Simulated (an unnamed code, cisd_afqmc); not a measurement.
Barrier from CH2O (formaldehyde, SMILES C=O) + H (doublet) to the saddle point below; geometries are wB97X-D3(BJ)/def2-SVP stationary points, and the saddle point found need not be the lowest.
```xyz
5

C     -0.1690    -0.0946    -0.4449
O      0.2146     0.3740     0.6075
H      0.0407    -1.9218    -0.2190
H     -1.2483    -0.3094    -0.6408
H      0.5047    -0.1936    -1.3313
```
Charge 0, spin multiplicity 2.

Total energies in hartree (unnamed code, AFQMC by cisd_afqmc). UHF or UKS for unpaired electrons; spin-orbit terms are left out. Correlated methods leave the cores frozen. No relativity. The Monte Carlo rows (phaseless AFQMC, CISD trial, step 0.005/hartree) carry one-sigma bars that omit the constraint's bias. Outlying blocks are dropped, and bars are widened where a walk drifts. Over all cases where full CI ran beside it in this data, AFQMC minus full CI had a median of +0.1 mEh and passed +0.4 mEh in a tenth of the cases. For partners of very few electrons the exact lower level stands in for a higher one. The UHF reference of CH3O (saddle point or complex, doublet) is spin-contaminated (<S^2> up to 0.17 over the pure value in the sets run).

```csv
species,HF/cc-pVTZ,CCSD(T)/cc-pVTZ,HF/cc-pVQZ,CCSD(T)/cc-pVQZ,AFQMC/CISD/cc-pVTZ
"1: CH2O (formaldehyde, SMILES C=O)",-113.91139,-114.33349,-113.92038,-114.36864,-114.33431 ± 0.00026
2: H (doublet),-0.49981,-0.49981,-0.49995,-0.49995,-0.49981
"3: CH3O (complex or saddle point, doublet)",-114.40123,-114.82598,-114.41032,-114.86196,-114.82742 ± 0.00036
```

### Question
Work out the barrier height (electronic, no zero-point energy) in kcal/mol: take Hartree-Fock from cc-pVQZ, extrapolate the CCSD(T) correlation energy as X^-3 (X = 3, 4), and add AFQMC/CISD - CCSD(T) in cc-pVTZ. 1 hartree = 627.51 kcal/mol.

### Answer

Species 1: correlation (64·(-0.44826) - 27·(-0.42210))/37 = -0.46735; step -0.00082; E1 = -113.92038 + (-0.46735) + (-0.00082) = -114.38855
Species 2: correlation (64·(0.00000) - 27·(0.00000))/37 = 0.00000; step +0.00000; E2 = -0.49995 + (0.00000) + (+0.00000) = -0.49995
Species 3: correlation (64·(-0.45164) - 27·(-0.42475))/37 = -0.47126; step -0.00144; E3 = -114.41032 + (-0.47126) + (-0.00144) = -114.88302
-1·E1 -1·E2 +1·E3 = 0.00548 hartree = 3.4 ± 0.3 kcal/mol. The bar is the root of the summed squares.
